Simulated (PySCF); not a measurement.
C₄H₅NO (charge -1 and doublet state).
Z-matrix (Å and degrees, GFN2-xTB geometry), rows numbered from 1:
```
C 
C   1  1.5185
O   2  1.2780  1  122.17
C   2  1.5150  1  114.55  3   167.12
C   4  1.4462  2  104.33  1   -69.48
N   5  1.1709  4  166.33  2    11.66
H   1  1.0969  2  111.99  3  -100.22
H   1  1.0896  2  109.40  3    19.67
H   1  1.0977  2  110.85  3   139.73
H   4  1.0947  2  110.43  1   172.04
H   4  1.1025  2  112.45  1    49.10
```

The hyperfine couplings belong to this conformer and change with its torsions.

As a line formula: `C[C]([O-])CC#N` [radical] (charge -1).

Method: UKS B3LYP, pcH-1 on C H N O, non-relativistic, mean-field spin-orbit, GIAO in PySCF 2.14.0. Whether the extra electron is bound in the gas phase wasn't checked; a finite basis holds it in any case. A GFN2-xTB geometry isn't a minimum of the functional, and hyperfine couplings can be far from their values at a DFT geometry, by a factor of two or more for some ions and for spin on atoms past the first row. No stability test was run, so a lower SCF solution isn't excluded.

The isotropic 13C couplings are +85.0, +75.8, -17.3, -13.9 MHz. Assign them to C1; C2; C4; C5.

```csv
site,a_iso (MHz),ρ(0) (bohr⁻³),position,distance from C2 (Å),spin population,largest |T| (MHz)
C1,-13.9,-0.0123,1 bond from C2,1.52,-0.04,2.5
C2,+75.8,+0.0675,largest spin population,0.00,+0.46,87.0
C4,-17.3,-0.0154,1 bond from C2,1.52,-0.03,1.6
C5,+85.0,+0.0756,2 bonds from C2,2.34,+0.09,15.5
```

ρ(0) is the spin density at the nucleus and T the dipolar tensor; entries for several nuclei are means. The largest Mulliken spin populations are on C2 (+0.46), O3 (+0.30), N6 (+0.11) and C5 (+0.09). Main spin sites, with 60 % or more of the largest population: C2, O3; positions count bonds from the nearest.

Nuclei that the bonding pattern makes equivalent are averaged, as if the motion that swaps them (rotation, inversion, ring flip) were fast. The three 1H nuclei of mean +33.3 MHz run from 5.6 to 67.2 MHz in the frozen geometry. The 1H value of +32.4 MHz is a mean of couplings from 24.8 to 40.1 MHz in this one geometry, not an average over conformers.

The SMILES `C[C]([O-])CC#N` draws the unpaired electron on C2, whose computed spin population is only +0.46.

Run time: the PySCF run behind this (11 atoms in its input) took 32 s of wall time on one thread of Arm Neoverse V2, with a peak memory of 0.72 GiB. The host was shared with other jobs, which can slow a run.
